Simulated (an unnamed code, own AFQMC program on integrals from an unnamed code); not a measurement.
# ScCH₃ClOF, singlet in def2-SVP, levels against AFQMC with the constraint released

```xyz
8

C    -0.7377   -0.7161    1.0743
O    -0.0513   -0.0384    0.0808
Sc    0.8581    0.7598   -1.2905
F     1.2876   -0.2737   -2.7261
Cl    1.4488    2.9920   -1.2237
H    -1.7311   -0.2653    1.2469
H    -0.1863   -0.6810    2.0307
H    -0.8881   -1.7772    0.8076
```

Basis def2-SVP. Noble-gas cores (and the filled d shells of Ga–Kr and In–Xe) are frozen. Integrals, coupled cluster, full CI and functionals: unnamed code; the random walks run on the same integrals in our own AFQMC program. The CISD trial takes its coefficients from CCSD amplitudes. Released means that phaseless walkers are propagated on without the constraint, phases kept. Uncertainties: one standard error, sampling alone. The metal's outer-core s and p shells are frozen, which shifts wave-function levels against functionals.

Determinant: RHF, the one that the program's search chose, which needn't be the lowest solution. The geometry is a PBE0/def2-SVP stationary point of this or a neighbouring charge and spin state.

No full CI on the walks' own integrals is used here. The released AFQMC energy serves as the reference, which it does only where one determinant dominates, the energy is flat over the last release times and near the phaseless one (40 meV or 2 meV an electron, half that with transition metals). On small molecules, where full CI could be run and the noise was under 10 meV, such values lay within 10 meV of it in 19 cases of 20, a flattering rate, since the rule was set on those same cases; what remains of the bias isn't in the error bar.

Cautions: no relativity below Rb; outer-core shells of the metal frozen; the released value is read at 0.80 1/Eh with a noise of 12 meV, more than in the cases checked, later times being too noisy (meV from the phaseless value at times in 1/Eh: 10 ± 10 at 0.24, 15 ± 13 at 0.48, 13 ± 12 at 0.80, -16 ± 22 at 1.20); released reference can be 30 meV off for metals.

- T1 diagnostic: 0.0167
- weight of the determinant in the CISD state: 0.799
- size of the correlated space: 30 electrons in 89 orbitals

Reference: AFQMC with the constraint released, correlation energy -20.751 ± 0.012 eV.

```tsv
level	E − E(reference) (mEh)	share of correlation (%)
HF	762.58 ± 0.45	0.00
MP2	50.00 ± 0.45	93.44
CCSD	21.58 ± 0.45	97.17
CCSD(T)	3.26 ± 0.45	99.57
ph-AFQMC/CISD	-0.49 ± 0.53	100.06
```

Released energies are given only where the last usable release times agree within the noise; a slower fall can still hide under it.

Wall-clock times with 8 atoms in the input: CCSD(T)/def2-SVP in the unnamed code, 4.4 s on one NVIDIA H100 GPU, with one thread of AMD EPYC 7R13 (Zen 3). Each time covers all that its run computed. The hosts and some GPUs were shared, so the times are rough. The unnamed code was a development build.
